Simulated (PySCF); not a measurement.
# CH₇F₄N, a solvent cluster: interaction energy, part 3 of 4

PySCF 2.14.0. Atoms count from 0, parts from 1. The steps go on from the part before.

### Step 5. Interaction energy: B3LYP-D3(BJ)/def2-SVPD, 1050 fs

Job settings and geometry (Å):

```
{"job": {"kind": "inter", "xc": "B3LYP", "basis": "def2-SVPD", "disp": "d3bj"}, "charge": 0, "multiplicity": 1, "parts": [{"atoms": "0-4", "charge": 0, "multiplicity": 1}, {"atoms": "5-6", "charge": 0, "multiplicity": 1}, {"atoms": "7-8", "charge": 0, "multiplicity": 1}, {"atoms": "9-10", "charge": 0, "multiplicity": 1}, {"atoms": "11-12", "charge": 0, "multiplicity": 1}]}
C     -0.721595     2.768230    -1.055364
N      0.219666     2.047279    -0.729545
H     -1.214970     3.360302    -0.337990
H     -1.025575     2.997640    -2.104451
H      0.663582     1.472037    -1.408942
F     -0.027619     1.226238     1.609850
H      0.227169     1.677173     0.763828
F     -0.934261    -0.942804     0.569653
H     -0.528115    -0.318747     1.145246
F      1.925301    -0.731412    -2.787379
H      1.316068    -1.358087    -2.477295
F     -0.444898    -2.362993    -1.503239
H     -0.671935    -2.218723    -0.616217
```

With the program's defaults for keys left out, this is: B3LYP-D3(BJ)/def2-SVPD interaction energy, counterpoise and uncorrected, gas phase.

The log of the run:

```text
part 1, own basis, geometry of the cluster
coarse grid: 4008 points
cycle   1  E = -94.5205510197  dE =  1.490e-01  |g| = 3.321e-01  |ddm| = 3.126e+00
cycle   2  E = -94.4674393783  dE =  5.311e-02  |g| = 5.867e-01  |ddm| = 1.953e+00
cycle   3  E = -94.5467634691  dE = -7.932e-02  |g| = 6.694e-02  |ddm| = 1.255e+00
cycle   4  E = -94.5478357825  dE = -1.072e-03  |g| = 1.858e-02  |ddm| = 8.337e-02
cycle   5  E = -94.5479193414  dE = -8.356e-05  |g| = 2.403e-03  |ddm| = 1.852e-02
cycle   6  E = -94.5479206635  dE = -1.322e-06  |g| = 3.251e-04  |ddm| = 3.062e-03
final grid: 38320 points
cycle   7  E = -94.5615334032  dE = -9.627e-06  |g| = 3.188e-03  |ddm| = 3.330e-02
cycle   8  E = -94.5615322381  dE =  1.165e-06  |g| = 3.948e-03  |ddm| = 1.448e-02
cycle   9  E = -94.5615358425  dE = -3.604e-06  |g| = 8.024e-04  |ddm| = 8.406e-03
cycle  10  E = -94.5615359886  dE = -1.461e-07  |g| = 9.398e-05  |ddm| = 9.902e-04
cycle  11  E = -94.5615359907  dE = -2.104e-09  |g| = 1.140e-05  |ddm| = 1.163e-04
cycle  12  E = -94.5615359907  dE = -3.459e-11  |g| = 1.703e-06  |ddm| = 2.714e-05
converged SCF energy = -94.5615359907

part 2, own basis, geometry of the cluster
coarse grid: 1712 points
cycle   1  E = -100.3238057052  dE = -7.771e-02  |g| = 4.579e-01  |ddm| = 9.251e-01
cycle   2  E = -100.2611751857  dE =  6.263e-02  |g| = 7.896e-01  |ddm| = 6.912e-01
cycle   3  E = -100.3630110609  dE = -1.018e-01  |g| = 2.551e-02  |ddm| = 4.079e-01
cycle   4  E = -100.3631195697  dE = -1.085e-04  |g| = 4.231e-03  |ddm| = 1.853e-02
cycle   5  E = -100.3631220568  dE = -2.487e-06  |g| = 4.180e-04  |ddm| = 1.876e-03
final grid: 16976 points
cycle   6  E = -100.3726442418  dE = -1.049e-05  |g| = 1.088e-03  |ddm| = 6.510e-03
cycle   7  E = -100.3726440878  dE =  1.539e-07  |g| = 1.446e-03  |ddm| = 1.326e-03
cycle   8  E = -100.3726444141  dE = -3.263e-07  |g| = 1.511e-04  |ddm| = 8.028e-04
cycle   9  E = -100.3726444179  dE = -3.836e-09  |g| = 5.766e-06  |ddm| = 8.812e-05
cycle  10  E = -100.3726444179  dE = -6.395e-12  |g| = 8.808e-07  |ddm| = 3.451e-06
converged SCF energy = -100.3726444179

part 3, own basis, geometry of the cluster
coarse grid: 1712 points
cycle   1  E = -100.3307533750  dE = -5.007e-02  |g| = 4.531e-01  |ddm| = 9.659e-01
cycle   2  E = -100.2794795484  dE =  5.127e-02  |g| = 7.415e-01  |ddm| = 6.613e-01
cycle   3  E = -100.3675869777  dE = -8.811e-02  |g| = 2.465e-02  |ddm| = 3.866e-01
cycle   4  E = -100.3676867108  dE = -9.973e-05  |g| = 3.369e-03  |ddm| = 1.762e-02
cycle   5  E = -100.3676882497  dE = -1.539e-06  |g| = 3.585e-04  |ddm| = 1.535e-03
final grid: 16976 points
cycle   6  E = -100.3765301122  dE = -1.322e-05  |g| = 1.197e-03  |ddm| = 8.297e-03
cycle   7  E = -100.3765299589  dE =  1.533e-07  |g| = 1.648e-03  |ddm| = 1.336e-03
cycle   8  E = -100.3765303878  dE = -4.289e-07  |g| = 9.395e-05  |ddm| = 8.942e-04
cycle   9  E = -100.3765303893  dE = -1.445e-09  |g| = 5.411e-06  |ddm| = 5.266e-05
cycle  10  E = -100.3765303893  dE = -8.029e-12  |g| = 1.253e-06  |ddm| = 5.511e-06
converged SCF energy = -100.3765303893

part 4, own basis, geometry of the cluster
coarse grid: 1712 points
cycle   1  E = -100.3316233709  dE = -4.151e-02  |g| = 4.523e-01  |ddm| = 9.784e-01
cycle   2  E = -100.2828656123  dE =  4.876e-02  |g| = 7.304e-01  |ddm| = 6.543e-01
cycle   3  E = -100.3679302353  dE = -8.506e-02  |g| = 2.433e-02  |ddm| = 3.817e-01
cycle   4  E = -100.3680270564  dE = -9.682e-05  |g| = 3.171e-03  |ddm| = 1.736e-02
cycle   5  E = -100.3680284098  dE = -1.353e-06  |g| = 3.459e-04  |ddm| = 1.458e-03
final grid: 16976 points
cycle   6  E = -100.3767965706  dE = -1.311e-05  |g| = 1.479e-03  |ddm| = 8.438e-03
cycle   7  E = -100.3767962737  dE =  2.969e-07  |g| = 2.108e-03  |ddm| = 1.709e-03
cycle   8  E = -100.3767969724  dE = -6.987e-07  |g| = 7.008e-05  |ddm| = 1.118e-03
cycle   9  E = -100.3767969733  dE = -8.963e-10  |g| = 5.381e-06  |ddm| = 4.878e-05
converged SCF energy = -100.3767969733

part 5, own basis, geometry of the cluster
coarse grid: 1712 points
cycle   1  E = -100.3314562273  dE = -4.120e-02  |g| = 4.522e-01  |ddm| = 9.788e-01
cycle   2  E = -100.2828000830  dE =  4.866e-02  |g| = 7.299e-01  |ddm| = 6.540e-01
cycle   3  E = -100.3677340340  dE = -8.493e-02  |g| = 2.433e-02  |ddm| = 3.814e-01
cycle   4  E = -100.3678308430  dE = -9.681e-05  |g| = 3.164e-03  |ddm| = 1.735e-02
cycle   5  E = -100.3678321900  dE = -1.347e-06  |g| = 3.457e-04  |ddm| = 1.455e-03
final grid: 16976 points
cycle   6  E = -100.3768047781  dE = -1.326e-05  |g| = 1.353e-03  |ddm| = 8.636e-03
cycle   7  E = -100.3768045529  dE =  2.252e-07  |g| = 1.908e-03  |ddm| = 1.557e-03
cycle   8  E = -100.3768051262  dE = -5.733e-07  |g| = 7.478e-05  |ddm| = 1.020e-03
cycle   9  E = -100.3768051273  dE = -1.018e-09  |g| = 8.434e-06  |ddm| = 5.323e-05
cycle  10  E = -100.3768051273  dE = -1.576e-11  |g| = 2.146e-06  |ddm| = 7.693e-06
converged SCF energy = -100.3768051273

part 1, own basis, relaxed alone: E = -94.5672418769 (as before)

part 2, own basis, relaxed alone: E = -100.3767447041 (as before)

part 3, own basis, relaxed alone: E = -100.3767447041 (as before)

part 4, own basis, relaxed alone: E = -100.3767447041 (as before)

part 5, own basis, relaxed alone: E = -100.3767447041 (as before)

cluster
final grid: 106224 points
cycle   1  E = -496.1241399464  dE = -6.065e-02  |g| = 9.698e-02  |ddm| = 1.865e+00
cycle   2  E = -496.1222831931  dE =  1.857e-03  |g| = 1.411e-01  |ddm| = 2.598e-01
cycle   3  E = -496.1263461927  dE = -4.063e-03  |g| = 2.991e-02  |ddm| = 1.320e-01
cycle   4  E = -496.1265339306  dE = -1.877e-04  |g| = 5.434e-03  |ddm| = 3.601e-02
cycle   5  E = -496.1265379866  dE = -4.056e-06  |g| = 3.359e-03  |ddm| = 9.687e-03
cycle   6  E = -496.1265399351  dE = -1.948e-06  |g| = 5.840e-04  |ddm| = 2.745e-03
cycle   7  E = -496.1265399953  dE = -6.021e-08  |g| = 1.700e-04  |ddm| = 7.565e-04
cycle   8  E = -496.1265400020  dE = -6.652e-09  |g| = 2.309e-05  |ddm| = 2.184e-04
cycle   9  E = -496.1265400020  dE = -6.207e-11  |g| = 1.569e-05  |ddm| = 3.569e-05
converged SCF energy = -496.1265400020

part 1 in the basis of the cluster
final grid: 106224 points
cycle   1  E = -94.5630746325  dE = -1.538e-03  |g| = 3.341e-03  |ddm| = 1.450e+00
cycle   2  E = -94.5630789041  dE = -4.272e-06  |g| = 2.750e-03  |ddm| = 7.447e-02
cycle   3  E = -94.5630800048  dE = -1.101e-06  |g| = 1.708e-03  |ddm| = 5.589e-03
cycle   4  E = -94.5630806089  dE = -6.041e-07  |g| = 4.312e-04  |ddm| = 3.036e-03
cycle   5  E = -94.5630806564  dE = -4.748e-08  |g| = 4.824e-05  |ddm| = 7.108e-04
cycle   6  E = -94.5630806570  dE = -5.846e-10  |g| = 5.463e-06  |ddm| = 7.143e-05
converged SCF energy = -94.5630806570

part 2 in the basis of the cluster
final grid: 106224 points
cycle   1  E = -100.3736026560  dE = -9.620e-04  |g| = 1.864e-03  |ddm| = 3.638e-01
cycle   2  E = -100.3736034035  dE = -7.475e-07  |g| = 1.597e-03  |ddm| = 1.306e-02
cycle   3  E = -100.3736037304  dE = -3.269e-07  |g| = 6.864e-04  |ddm| = 1.412e-03
cycle   4  E = -100.3736038054  dE = -7.503e-08  |g| = 1.365e-05  |ddm| = 4.952e-04
cycle   5  E = -100.3736038054  dE = -2.737e-11  |g| = 1.413e-06  |ddm| = 1.248e-05
converged SCF energy = -100.3736038054

part 3 in the basis of the cluster
final grid: 106224 points
cycle   1  E = -100.3775132203  dE = -9.858e-04  |g| = 1.861e-03  |ddm| = 4.284e-01
cycle   2  E = -100.3775142032  dE = -9.829e-07  |g| = 1.329e-03  |ddm| = 1.715e-02
cycle   3  E = -100.3775143945  dE = -1.914e-07  |g| = 7.428e-04  |ddm| = 1.491e-03
cycle   4  E = -100.3775144809  dE = -8.634e-08  |g| = 2.061e-05  |ddm| = 4.869e-04
cycle   5  E = -100.3775144809  dE = -6.636e-11  |g| = 1.389e-06  |ddm| = 1.814e-05
converged SCF energy = -100.3775144809

part 4 in the basis of the cluster
final grid: 106224 points
cycle   1  E = -100.3772635896  dE = -4.683e-04  |g| = 1.094e-03  |ddm| = 3.167e-01
cycle   2  E = -100.3772639650  dE = -3.754e-07  |g| = 8.221e-04  |ddm| = 1.084e-02
cycle   3  E = -100.3772640444  dE = -7.937e-08  |g| = 4.053e-04  |ddm| = 6.983e-04
cycle   4  E = -100.3772640702  dE = -2.585e-08  |g| = 1.449e-05  |ddm| = 3.222e-04
cycle   5  E = -100.3772640702  dE = -3.196e-11  |g| = 7.844e-07  |ddm| = 1.162e-05
converged SCF energy = -100.3772640702

part 5 in the basis of the cluster
final grid: 106224 points
cycle   1  E = -100.3774202572  dE = -6.162e-04  |g| = 1.507e-03  |ddm| = 2.532e-01
cycle   2  E = -100.3774208694  dE = -6.122e-07  |g| = 1.273e-03  |ddm| = 9.583e-03
cycle   3  E = -100.3774210826  dE = -2.132e-07  |g| = 5.058e-04  |ddm| = 1.036e-03
cycle   4  E = -100.3774211227  dE = -4.013e-08  |g| = 1.974e-05  |ddm| = 3.458e-04
cycle   5  E = -100.3774211227  dE = -5.763e-11  |g| = 8.184e-07  |ddm| = 1.837e-05
converged SCF energy = -100.3774211227

Interaction energy (kcal/mol)
  counterpoise      -39.182
  uncorrected       -42.056
  dispersion part    -3.003
  deformation         6.217
  binding           -32.966

Decomposition of the uncorrected value (kcal/mol)
  electrostatic     -51.722
  Pauli              52.230
  orbital           -39.561
  dispersion         -3.003

Charge of each part in the cluster: 0.097 -0.051 -0.018 -0.007 -0.021
```

It took 57 s on 1 thread of Arm Neoverse N1, shared host; peak memory 0.56 GiB.

Counterpoise interaction energy: -39.18 kcal/mol.

### Step 6. Interaction energy: B3LYP-D3(BJ)/def2-SVPD, 1275 fs

Job settings and geometry (Å):

```
{"job": {"kind": "inter", "xc": "B3LYP", "basis": "def2-SVPD", "disp": "d3bj"}, "charge": 0, "multiplicity": 1, "parts": [{"atoms": "0-4", "charge": 0, "multiplicity": 1}, {"atoms": "5-6", "charge": 0, "multiplicity": 1}, {"atoms": "7-8", "charge": 0, "multiplicity": 1}, {"atoms": "9-10", "charge": 0, "multiplicity": 1}, {"atoms": "11-12", "charge": 0, "multiplicity": 1}]}
C     -1.046707     2.919717    -1.786337
N     -0.058192     2.204140    -1.444798
H     -2.088840     2.695554    -1.477505
H     -0.927549     3.718223    -2.555447
H      0.822025     2.438647    -1.840135
F     -0.184294     0.487781     0.131483
H     -0.090170     1.194944    -0.520739
F     -2.098263    -1.008939    -0.048141
H     -1.226618    -0.842102     0.160288
F      1.072895     0.528234    -2.626469
H      0.426492    -0.142167    -2.379030
F     -0.743333    -1.124710    -2.180878
H     -1.519704    -1.251858    -1.662376
```

With the program's defaults for keys left out, this is: B3LYP-D3(BJ)/def2-SVPD interaction energy, counterpoise and uncorrected, gas phase.

The log of the run:

```text
part 1, own basis, geometry of the cluster
coarse grid: 4008 points
cycle   1  E = -94.5240730776  dE =  6.491e-02  |g| = 3.318e-01  |ddm| = 2.927e+00
cycle   2  E = -94.4550131069  dE =  6.906e-02  |g| = 6.389e-01  |ddm| = 1.999e+00
cycle   3  E = -94.5508249100  dE = -9.581e-02  |g| = 6.006e-02  |ddm| = 1.279e+00
cycle   4  E = -94.5516803178  dE = -8.554e-04  |g| = 2.048e-02  |ddm| = 9.045e-02
cycle   5  E = -94.5517851176  dE = -1.048e-04  |g| = 2.537e-03  |ddm| = 2.023e-02
cycle   6  E = -94.5517865691  dE = -1.451e-06  |g| = 3.844e-04  |ddm| = 3.034e-03
final grid: 38320 points
cycle   7  E = -94.5652794349  dE = -7.542e-06  |g| = 2.965e-03  |ddm| = 2.797e-02
cycle   8  E = -94.5652775400  dE =  1.895e-06  |g| = 4.183e-03  |ddm| = 1.435e-02
cycle   9  E = -94.5652814113  dE = -3.871e-06  |g| = 9.298e-04  |ddm| = 8.643e-03
cycle  10  E = -94.5652816214  dE = -2.101e-07  |g| = 7.245e-05  |ddm| = 9.341e-04
cycle  11  E = -94.5652816225  dE = -1.143e-09  |g| = 1.327e-05  |ddm| = 8.248e-05
cycle  12  E = -94.5652816226  dE = -4.201e-11  |g| = 2.012e-06  |ddm| = 1.839e-05
converged SCF energy = -94.5652816226

part 2, own basis, geometry of the cluster
coarse grid: 1712 points
cycle   1  E = -100.3276183913  dE = -6.473e-02  |g| = 4.550e-01  |ddm| = 9.444e-01
cycle   2  E = -100.2711447248  dE =  5.647e-02  |g| = 7.639e-01  |ddm| = 6.752e-01
cycle   3  E = -100.3655293017  dE = -9.438e-02  |g| = 2.516e-02  |ddm| = 3.965e-01
cycle   4  E = -100.3656339852  dE = -1.047e-04  |g| = 3.774e-03  |ddm| = 1.810e-02
cycle   5  E = -100.3656359405  dE = -1.955e-06  |g| = 3.851e-04  |ddm| = 1.693e-03
final grid: 16976 points
cycle   6  E = -100.3750910272  dE = -1.305e-05  |g| = 5.681e-04  |ddm| = 7.730e-03
cycle   7  E = -100.3750910983  dE = -7.107e-08  |g| = 7.751e-05  |ddm| = 5.094e-04
cycle   8  E = -100.3750910991  dE = -8.180e-10  |g| = 5.974e-05  |ddm| = 8.222e-05
cycle   9  E = -100.3750910996  dE = -4.603e-10  |g| = 2.360e-05  |ddm| = 4.270e-05
converged SCF energy = -100.3750910996

part 3, own basis, geometry of the cluster
coarse grid: 1712 points
cycle   1  E = -100.3318638341  dE = -3.108e-02  |g| = 4.517e-01  |ddm| = 9.936e-01
cycle   2  E = -100.2857456980  dE =  4.612e-02  |g| = 7.186e-01  |ddm| = 6.469e-01
cycle   3  E = -100.3676239377  dE = -8.188e-02  |g| = 2.392e-02  |ddm| = 3.765e-01
cycle   4  E = -100.3677171870  dE = -9.325e-05  |g| = 2.961e-03  |ddm| = 1.704e-02
cycle   5  E = -100.3677183577  dE = -1.171e-06  |g| = 3.335e-04  |ddm| = 1.378e-03
final grid: 16976 points
cycle   6  E = -100.3766233315  dE = -1.246e-05  |g| = 1.630e-03  |ddm| = 8.551e-03
cycle   7  E = -100.3766229569  dE =  3.746e-07  |g| = 2.335e-03  |ddm| = 1.914e-03
cycle   8  E = -100.3766238102  dE = -8.533e-07  |g| = 6.221e-05  |ddm| = 1.232e-03
cycle   9  E = -100.3766238109  dE = -7.754e-10  |g| = 9.677e-06  |ddm| = 5.318e-05
converged SCF energy = -100.3766238109

part 4, own basis, geometry of the cluster
coarse grid: 1712 points
cycle   1  E = -100.3284075250  dE = -6.307e-02  |g| = 4.549e-01  |ddm| = 9.469e-01
cycle   2  E = -100.2725526138  dE =  5.585e-02  |g| = 7.613e-01  |ddm| = 6.736e-01
cycle   3  E = -100.3662026519  dE = -9.365e-02  |g| = 2.508e-02  |ddm| = 3.954e-01
cycle   4  E = -100.3663066019  dE = -1.039e-04  |g| = 3.724e-03  |ddm| = 1.803e-02
cycle   5  E = -100.3663085034  dE = -1.902e-06  |g| = 3.815e-04  |ddm| = 1.674e-03
final grid: 16976 points
cycle   6  E = -100.3753139720  dE = -1.229e-05  |g| = 6.735e-04  |ddm| = 7.558e-03
cycle   7  E = -100.3753140181  dE = -4.610e-08  |g| = 5.590e-04  |ddm| = 5.764e-04
cycle   8  E = -100.3753140590  dE = -4.094e-08  |g| = 2.521e-04  |ddm| = 4.211e-04
cycle   9  E = -100.3753140689  dE = -9.890e-09  |g| = 4.542e-06  |ddm| = 1.234e-04
cycle  10  E = -100.3753140689  dE = -5.372e-12  |g| = 7.821e-07  |ddm| = 4.903e-06
converged SCF energy = -100.3753140689

part 5, own basis, geometry of the cluster
coarse grid: 1712 points
cycle   1  E = -100.3307272963  dE = -5.070e-02  |g| = 4.533e-01  |ddm| = 9.650e-01
cycle   2  E = -100.2792034883  dE =  5.152e-02  |g| = 7.427e-01  |ddm| = 6.620e-01
cycle   3  E = -100.3676228306  dE = -8.842e-02  |g| = 2.467e-02  |ddm| = 3.871e-01
cycle   4  E = -100.3677227589  dE = -9.993e-05  |g| = 3.387e-03  |ddm| = 1.764e-02
cycle   5  E = -100.3677243151  dE = -1.556e-06  |g| = 3.598e-04  |ddm| = 1.542e-03
final grid: 16976 points
cycle   6  E = -100.3764835868  dE = -1.282e-05  |g| = 1.298e-03  |ddm| = 8.173e-03
cycle   7  E = -100.3764833745  dE =  2.123e-07  |g| = 1.828e-03  |ddm| = 1.472e-03
cycle   8  E = -100.3764839024  dE = -5.279e-07  |g| = 8.219e-05  |ddm| = 9.788e-04
cycle   9  E = -100.3764839035  dE = -1.126e-09  |g| = 4.496e-06  |ddm| = 4.817e-05
cycle  10  E = -100.3764839036  dE = -6.565e-12  |g| = 7.882e-07  |ddm| = 5.129e-06
converged SCF energy = -100.3764839036

part 1, own basis, relaxed alone: E = -94.5672418769 (as before)

part 2, own basis, relaxed alone: E = -100.3767447041 (as before)

part 3, own basis, relaxed alone: E = -100.3767447041 (as before)

part 4, own basis, relaxed alone: E = -100.3767447041 (as before)

part 5, own basis, relaxed alone: E = -100.3767447041 (as before)

cluster
final grid: 106224 points
cycle   1  E = -496.1110556498  dE = -9.744e-02  |g| = 1.355e-01  |ddm| = 2.523e+00
cycle   2  E = -496.1076443484  dE =  3.411e-03  |g| = 1.951e-01  |ddm| = 3.170e-01
cycle   3  E = -496.1148815484  dE = -7.237e-03  |g| = 4.409e-02  |ddm| = 1.751e-01
cycle   4  E = -496.1152642430  dE = -3.827e-04  |g| = 1.435e-02  |ddm| = 4.868e-02
cycle   5  E = -496.1152996498  dE = -3.541e-05  |g| = 4.223e-03  |ddm| = 1.312e-02
cycle   6  E = -496.1153029587  dE = -3.309e-06  |g| = 9.755e-04  |ddm| = 4.420e-03
cycle   7  E = -496.1153031299  dE = -1.712e-07  |g| = 3.056e-04  |ddm| = 1.055e-03
cycle   8  E = -496.1153031452  dE = -1.536e-08  |g| = 5.577e-05  |ddm| = 2.491e-04
cycle   9  E = -496.1153031458  dE = -5.938e-10  |g| = 1.426e-05  |ddm| = 6.811e-05
converged SCF energy = -496.1153031458

part 1 in the basis of the cluster
final grid: 106224 points
cycle   1  E = -94.5672550576  dE = -1.976e-03  |g| = 3.672e-03  |ddm| = 1.902e+00
cycle   2  E = -94.5672600815  dE = -5.024e-06  |g| = 2.786e-03  |ddm| = 8.213e-02
cycle   3  E = -94.5672608561  dE = -7.746e-07  |g| = 2.113e-03  |ddm| = 4.809e-03
cycle   4  E = -94.5672618140  dE = -9.579e-07  |g| = 4.475e-04  |ddm| = 3.095e-03
cycle   5  E = -94.5672618661  dE = -5.208e-08  |g| = 6.098e-05  |ddm| = 6.009e-04
cycle   6  E = -94.5672618671  dE = -9.303e-10  |g| = 5.492e-06  |ddm| = 9.523e-05
converged SCF energy = -94.5672618671

part 2 in the basis of the cluster
final grid: 106224 points
cycle   1  E = -100.3764851128  dE = -1.400e-03  |g| = 2.187e-03  |ddm| = 7.542e-01
cycle   2  E = -100.3764863163  dE = -1.203e-06  |g| = 1.465e-03  |ddm| = 2.511e-02
cycle   3  E = -100.3764865177  dE = -2.014e-07  |g| = 9.279e-04  |ddm| = 1.570e-03
cycle   4  E = -100.3764866526  dE = -1.349e-07  |g| = 2.383e-05  |ddm| = 6.714e-04
cycle   5  E = -100.3764866527  dE = -8.286e-11  |g| = 2.021e-06  |ddm| = 2.362e-05
converged SCF energy = -100.3764866527

part 3 in the basis of the cluster
final grid: 106224 points
cycle   1  E = -100.3775389728  dE = -9.192e-04  |g| = 1.743e-03  |ddm| = 3.501e-01
cycle   2  E = -100.3775398202  dE = -8.474e-07  |g| = 1.208e-03  |ddm| = 1.318e-02
cycle   3  E = -100.3775399743  dE = -1.541e-07  |g| = 6.794e-04  |ddm| = 1.291e-03
cycle   4  E = -100.3775400460  dE = -7.165e-08  |g| = 1.018e-05  |ddm| = 4.415e-04
cycle   5  E = -100.3775400460  dE = -1.566e-11  |g| = 1.261e-06  |ddm| = 1.229e-05
converged SCF energy = -100.3775400460

part 4 in the basis of the cluster
final grid: 106224 points
cycle   1  E = -100.3763001607  dE = -9.876e-04  |g| = 1.798e-03  |ddm| = 4.659e-01
cycle   2  E = -100.3763009184  dE = -7.577e-07  |g| = 1.525e-03  |ddm| = 1.531e-02
cycle   3  E = -100.3763012188  dE = -3.004e-07  |g| = 6.339e-04  |ddm| = 1.226e-03
cycle   4  E = -100.3763012823  dE = -6.350e-08  |g| = 1.677e-05  |ddm| = 4.893e-04
cycle   5  E = -100.3763012823  dE = -4.107e-11  |g| = 1.613e-06  |ddm| = 1.764e-05
converged SCF energy = -100.3763012823

part 5 in the basis of the cluster
final grid: 106224 points
cycle   1  E = -100.3776692407  dE = -1.189e-03  |g| = 1.967e-03  |ddm| = 3.754e-01
cycle   2  E = -100.3776703546  dE = -1.114e-06  |g| = 1.272e-03  |ddm| = 1.323e-02
cycle   3  E = -100.3776705029  dE = -1.483e-07  |g| = 8.259e-04  |ddm| = 1.341e-03
cycle   4  E = -100.3776706093  dE = -1.063e-07  |g| = 1.999e-05  |ddm| = 4.970e-04
cycle   5  E = -100.3776706093  dE = -6.222e-11  |g| = 1.719e-06  |ddm| = 2.259e-05
converged SCF energy = -100.3776706093

Interaction energy (kcal/mol)
  counterpoise      -29.390
  uncorrected       -33.459
  dispersion part    -4.262
  deformation         3.408
  binding           -25.982

Decomposition of the uncorrected value (kcal/mol)
  electrostatic     -78.872
  Pauli             113.486
  orbital           -63.811
  dispersion         -4.262

Charge of each part in the cluster: 0.085 -0.064 -0.010 -0.019 0.008
```

It took 59 s on 1 thread of Arm Neoverse N1, shared host; peak memory 0.56 GiB.

In short: -29.39 kcal/mol with counterpoise, basis-set superposition error 4.07.

[end of part 3 of 4]
